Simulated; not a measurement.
Born–Oppenheimer molecular dynamics of H$_{7}$NSi (9 atoms, charge 0, multiplicity 1). It starts at the highest image of a converged band. Of that band: Neighbouring images differ by up to 1.4 eV, so the band resolves the path poorly. A vibrational analysis at the climbing image gives one clearly imaginary mode, 1341i cm⁻¹: a first-order saddle point.

Theory: RKS PBE0-D4/def2-SVP.

```
ensemble                      : NVE (velocity Verlet)
time step                     : 0.5 fs
steps asked                   : 200
starting velocities drawn for : 100 K
seed                          : 10615
```

First frame:

```xyz
9
Properties=species:S:1:pos:R:3
Si 0.061 -0.069 0.111
N 0.161 -0.259 2.001
H -0.726 -0.332 2.505
H 0.759 0.423 2.471
H 1.304 0.350 -0.597
H -0.715 1.244 0.172
H -0.908 -0.967 -0.578
H 1.000 -1.652 0.522
H 0.713 -1.239 1.573
```

(1) How far do the bonds stretch over the last three quarters of this one trajectory? (Pairs bonded in most of those frames.)

Results:

(1) 
```
  bond  mean (Å)  spread (Å)  shortest  longest
Si1–N2     1.755       0.086      1.63     1.88
Si1–H5     1.502       0.041      1.44     1.57
Si1–H6     1.504       0.016      1.47     1.53
Si1–H7     1.500       0.031      1.45     1.55
 N2–H3     1.016       0.007      1.00     1.03
 N2–H4     1.016       0.010      1.00     1.04
 H8–H9     0.762       0.013      0.74     0.79
```

Mean temperature of the second half: 1660 K. The conserved energy stayed within 0.11 meV per atom of its start (net change 0.032 meV per atom), so the integration is sound. The kinetic energy rose, since the run started high on the potential surface and went downhill. It ends in pieces (H2 + H5NSi), so much of that is their flight and rotation, not heat. A run of 0.1 ps of so small a system gives no equilibrium averages. The orbitals stay closed-shell, which can raise the energy where a bond breaks towards radicals; this wasn't checked here.

The run took 4.1 min on 1 thread of Intel(R) Xeon(R) Platinum 8375C CPU @ 2.90GHz (Ice Lake), on a shared host, peak memory 0.14 GiB.
